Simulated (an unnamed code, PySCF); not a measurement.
Complex: HCl (SMILES Cl) (first 2 atoms) with H2S (SMILES S); geometry from B3LYP-D3(BJ)/def2-TZVP, rigid monomers moved along the line of their centres of mass till H2···S3 is 3.34 Å.
(charge 0, multiplicity 1):
```tsv
atom	x (Å)	y (Å)	z (Å)
Cl	0.5536	0.1862	-0.6266
H	0.4726	0.3489	0.6605
S	0.2065	0.4776	3.9901
H	-0.9247	-0.2467	3.9672
H	0.9765	-0.6138	4.1334
```

Counterpoise-corrected where a basis set is named; no monomer relaxation. Rows marked so take none.

Cores are frozen in the correlated methods. CBS(a, b) extrapolates the correlation energy as X⁻³ and adds the Hartree–Fock energy of set b. Rows in 6-31G* carry no dispersion term and start afresh at each structure (6-31G* with six Cartesian d functions).

Run with the unnamed code (Gaussian orbitals); PySCF for 6-31G* rows. Values without a source in brackets are computed.

Problem. Give the interaction energy at the level HF/6-31G* (no counterpoise).

Solution. -1.5 kcal/mol

The unnamed code is a first-principles code.
